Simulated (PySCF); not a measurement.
**triplet C2H2Cl2: levels of theory compared**

We compute a comparison of 6 runs (U-revPBE/6-311+G**, UBHLYP/6-311+G**, UBLYP/6-311+G**, UPBE/6-311+G**, UPBE0/6-311+G**, USVWN5/6-311+G**) of triplet C2H2Cl2. Input form: a Python script.

Program for the calculation: PySCF 2.14.0.

1 further run of the same task is left out (set aside as unsound or not needed). Runs told in other sessions of the task aren't counted.

### Step 1. Starting point

C2H2Cl2: 6 atoms, total charge 0, spin state triplet. As SMILES of the parent species, `Cl/C=C\Cl`. The coordinates come from a GFN2-xTB relaxation. That shape belongs to the parent species and isn't relaxed for this state.

Bond lengths: Cl1–C2 1.712 Å, C2–C3 1.325 Å, C3–Cl4 1.712 Å, C2–H5 1.078 Å, C3–H6 1.078 Å. Angles: Cl1–C2–C3 123.6°, C2–C3–Cl4 123.7°, Cl1–C2–H5 114.7°, C3–C2–H5 121.7°, C2–C3–H6 121.8°, Cl4–C3–H6 114.6°.

### Step 2. The energy at U-revPBE/6-311+G(d,p) (run 1)

job.py

```python
from pyscf import gto, dft

system = gto.M(
    atom='''
Cl       0.687080      -1.870970      -0.448760
C        0.649690      -0.212230      -0.025650
C       -0.468110       0.487250       0.104060
Cl      -2.031290      -0.169700      -0.132560
H        1.618730       0.233960       0.131510
H       -0.456110       1.531700       0.371400
''',
    basis='6-311+g**',
    spin=2,
    max_memory=1860,
    verbose=3,
    charge=0,
)

ks = dft.UKS(system)
ks.xc = 'revpbe'
ks.conv_tol = 1e-10
ks.grids.level = 5
ks.kernel()
if not ks.converged:
    ks = ks.newton().run(ks.mo_coeff, ks.mo_occ)

e_final = ks.e_tot
print('Final energy', e_final)
```

Launch:

```sh
$ OMP_NUM_THREADS=1 python job.py
```

The log of the run:

```text
WARN: HOMO -0.0811426426672791 >= LUMO -0.268725524885938

WARN: HOMO -0.0230179169275184 >= LUMO -0.151373842542119

WARN: HOMO -0.085618332547671 >= LUMO -0.203890171720488

WARN: HOMO -0.0844401390645326 >= LUMO -0.202964374022685

WARN: HOMO -0.0823793345752981 >= LUMO -0.197953442055812

WARN: HOMO -0.0832928261048627 >= LUMO -0.197962916898154

WARN: HOMO -0.0833280265300805 >= LUMO -0.197561950426461

WARN: HOMO -0.0834252452245956 >= LUMO -0.197602954668364

WARN: HOMO -0.0834218129613894 >= LUMO -0.197600779708485

WARN: HOMO -0.0834215881737829 >= LUMO -0.197600361926604

WARN: HOMO -0.0834210489436652 >= LUMO -0.197599904112477

WARN: HOMO -0.0834208622748011 >= LUMO -0.197600510188426

WARN: HOMO -0.0834212424246535 >= LUMO -0.1976008344496

converged SCF energy = -997.492118340447  <S^2> = 2.0056459  2S+1 = 3.0037616
Final energy -997.4921183404472
```

It took 40 s on 1 thread of Arm Neoverse V2, shared host; peak memory 0.66 GiB.

### Step 3. The energy at UBHLYP/6-311+G(d,p) (run 2)

run.py

```python
from pyscf import gto, dft

system = gto.Mole()
system.atom = '''
Cl       0.687080      -1.870970      -0.448760
C        0.649690      -0.212230      -0.025650
C       -0.468110       0.487250       0.104060
Cl      -2.031290      -0.169700      -0.132560
H        1.618730       0.233960       0.131510
H       -0.456110       1.531700       0.371400
'''
system.verbose = 3
system.spin = 2
system.max_memory = 1860
system.basis = '6-311+g**'
system.build()

calc0 = dft.UKS(system, xc='bhandhlyp')
calc0.conv_tol = 1e-10
calc0.grids.level = 5
calc0.kernel()
if not calc0.converged:
    calc0 = calc0.newton().run(calc0.mo_coeff, calc0.mo_occ)

e_final = calc0.e_tot
print('Final energy', e_final)
```

Launch:

```sh
$ OMP_NUM_THREADS=1 python run.py
```

The log of the run:

```text
WARN: HOMO -0.0221166720438076 >= LUMO -0.267606235629787

converged SCF energy = -997.629740966392  <S^2> = 2.0120178  2S+1 = 3.0080012
Final energy -997.6297409663921
```

It took 44 s on 1 thread of Arm Neoverse V2, shared host; peak memory 0.66 GiB.

Run 3 isn't shown in full; the table further down has it.

### Step 4. The energy at UPBE/6-311+G(d,p) (run 4)

job.py

```python
from pyscf import gto, dft

mol = gto.M(
    atom='''
Cl     0.687080    -1.870970    -0.448760
C      0.649690    -0.212230    -0.025650
C     -0.468110     0.487250     0.104060
Cl    -2.031290    -0.169700    -0.132560
H      1.618730     0.233960     0.131510
H     -0.456110     1.531700     0.371400
''',
    basis='6-311+g**',
    max_memory=1860,
    charge=0,
    spin=2,
    verbose=3,
)

mf = dft.UKS(mol, xc='pbe')
mf.conv_tol = 1e-10
mf.grids.level = 5
mf.kernel()
if not mf.converged:
    mf = mf.newton().run(mf.mo_coeff, mf.mo_occ)

e_final = mf.e_tot
print(f'total energy: {e_final:.8f} hartree')
```

Launch:

```sh
$ OMP_NUM_THREADS=1 python job.py
```

The log of the run:

```text
WARN: HOMO -0.0840014144823228 >= LUMO -0.270614437216865

WARN: HOMO -0.0216197131783431 >= LUMO -0.152082048451241

WARN: HOMO -0.0871520026097192 >= LUMO -0.20761347009055

WARN: HOMO -0.0857862907141447 >= LUMO -0.207180831212951

WARN: HOMO -0.0834659718735267 >= LUMO -0.202000464283844

WARN: HOMO -0.0843436946226567 >= LUMO -0.202078130087019

WARN: HOMO -0.0843706004003194 >= LUMO -0.201691799467689

WARN: HOMO -0.0844618433539726 >= LUMO -0.20172512482662

WARN: HOMO -0.084459782496719 >= LUMO -0.201723198987389

WARN: HOMO -0.0844598122402488 >= LUMO -0.201722831804983

WARN: HOMO -0.0844595206767818 >= LUMO -0.201722489988904

WARN: HOMO -0.0844591863926728 >= LUMO -0.201722931078932

WARN: HOMO -0.0844597416185771 >= LUMO -0.201723384155844

converged SCF energy = -997.204198789136  <S^2> = 2.0051514  2S+1 = 3.0034323
total energy: -997.20419879 hartree
```

Wall time 40 s (1 thread of Arm Neoverse V2, shared host); peak memory 0.66 GiB.

Run 5 isn't shown in full; the table further down has it.

### Step 5. The energy at USVWN5/6-311+G(d,p) (run 6)

input.py

```python
from pyscf import gto, dft

mol = gto.M(
    atom='''
Cl     1.298393    -3.535621    -0.848033
C      1.227736    -0.401057    -0.048471
C     -0.884600     0.920769     0.196645
Cl    -3.838582    -0.320687    -0.250502
H      3.058956     0.442120     0.248518
H     -0.861923     2.894494     0.701844
''',
    spin=2,
    unit='bohr',
    basis='6-311+g**',
    max_memory=1860,
    verbose=3,
)

myscf = dft.UKS(mol)
myscf.xc = 'svwn'
myscf.conv_tol = 1e-10
myscf.grids.level = 5
myscf.kernel()
if not myscf.converged:
    myscf = myscf.newton().run(myscf.mo_coeff, myscf.mo_occ)

etot = myscf.e_tot
print('E(%s) = %.9f' % ('SVWN5', etot))
```

Launch:

```sh
$ OMP_NUM_THREADS=1 python input.py
```

The log of the run:

```text
WARN: HOMO -0.0900236575476641 >= LUMO -0.274808801175054

WARN: HOMO -0.0194389960005007 >= LUMO -0.162848665602047

WARN: HOMO -0.0912215221007615 >= LUMO -0.223791207988148

WARN: HOMO -0.0855255173618519 >= LUMO -0.223136054726361

WARN: HOMO -0.0820311440434943 >= LUMO -0.217354355162488

WARN: HOMO -0.0827447685486561 >= LUMO -0.217622195247012

WARN: HOMO -0.0826791930398608 >= LUMO -0.217316489435254

WARN: HOMO -0.0827329725589232 >= LUMO -0.217325712077966

WARN: HOMO -0.0827361847246207 >= LUMO -0.217324078574402

WARN: HOMO -0.0827373921315613 >= LUMO -0.217323823211496

WARN: HOMO -0.082738486649283 >= LUMO -0.217323901807911

WARN: HOMO -0.0827381089383433 >= LUMO -0.21732374936609

WARN: HOMO -0.0827381041663209 >= LUMO -0.217323827311699

converged SCF energy = -994.004420103512  <S^2> = 2.0033038  2S+1 = 3.0022017
E(SVWN5) = -994.004420104
```

Run time: 26 s. Hardware: 1 thread of Arm Neoverse V2, shared host; peak memory 0.44 GiB.

### Step 6. Overview of the runs

```tsv
run	level	energy (Eh)	dipole moment (D)	HOMO energy (eV)	⟨S²⟩	wall time
1	U-revPBE/6-311+G**	-997.492118	1.11	-2.27	2.006	40 s
2	UBHLYP/6-311+G**	-997.629741	1.68	-4.86	2.012	44 s
3	UBLYP/6-311+G**	-997.642304	1.03	-2.11	2.005	40 s
4	UPBE/6-311+G**	-997.204199	1.08	-2.30	2.005	40 s
5	UPBE0/6-311+G**	-997.283597	1.43	-3.66	2.009	39 s
6	USVWN5/6-311+G**	-994.004420	0.95	-2.25	2.003	26 s
```

### Step 7. Outcome

```
                                 quantity          value
                      run 6: total energy  -994.00442 Eh
                     run 6: dipole moment         0.95 D
run 6: HOMO energy (highest over α and β)       -2.25 eV
                              run 6: ⟨S²⟩          2.003
```

In words: The dipole moment (its size) runs from 0.95 D (USVWN5/6-311+G**) to 1.68 D (UBHLYP/6-311+G**). Totals of different functionals can't be ranked against each other. All runs together took 3.8 min, the longest 44 s.
